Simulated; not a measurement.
Molecule: CH3N, charge 0, multiplicity 1. SMILES: N=C
Geometry: optimised at B3LYP-D3(BJ)/def2-TZVP.

Property: vertical ionisation energy (to the doublet state of charge +1; each state is the SCF solution reached for its spin; the UHF <S^2> is 0.88 for the doublet (pure: 0.75)), in eV. Valence correlation only, unless marked. UHF or UKS for open shells. No spin-orbit coupling. Non-relativistic. CBS(X,Y): correlation extrapolated as X^-3; Hartree-Fock from the larger set.

```json
[
 {"level": "SVWN5/def2-TZVPD", "program": "unnamed code", "vertical ionisation energy (eV)": "___"},
 {"level": "r2SCAN/def2-TZVPD", "program": "unnamed code", "vertical ionisation energy (eV)": "___"},
 {"level": "B3LYP/def2-TZVPD", "program": "unnamed code", "vertical ionisation energy (eV)": "10.64"},
 {"level": "wB97M-V/def2-TZVPD", "program": "unnamed code", "vertical ionisation energy (eV)": "10.64"},
 {"level": "SCS-MP2/aug-cc-pVDZ", "program": "unnamed code", "vertical ionisation energy (eV)": "10.85"},
 {"level": "SCS-MP2/def2-SVPD", "program": "unnamed code", "vertical ionisation energy (eV)": "10.81"},
 {"level": "SCS-MP2/def2-TZVPPD", "program": "unnamed code", "vertical ionisation energy (eV)": "11.00"},
 {"level": "CCSD/aug-cc-pVDZ", "program": "unnamed code", "vertical ionisation energy (eV)": "___"},
 {"level": "CCSD/aug-cc-pVTZ", "program": "unnamed code", "vertical ionisation energy (eV)": "10.59"},
 {"level": "CCSD/def2-TZVPPD", "program": "unnamed code", "vertical ionisation energy (eV)": "10.57"},
 {"level": "CCSD(T)/CBS(def2-TZVPPD,def2-QZVPPD)", "program": "unnamed code", "vertical ionisation energy (eV)": "___"}
]
```

Problem. Some entries are withheld; supply them.

Solution. 
- SVWN5/def2-TZVPD, vertical ionisation energy (eV): 10.62
- r2SCAN/def2-TZVPD, vertical ionisation energy (eV): 10.43
- CCSD/aug-cc-pVDZ, vertical ionisation energy (eV): 10.47
- CCSD(T)/CBS(def2-TZVPPD,def2-QZVPPD), vertical ionisation energy (eV): 10.73
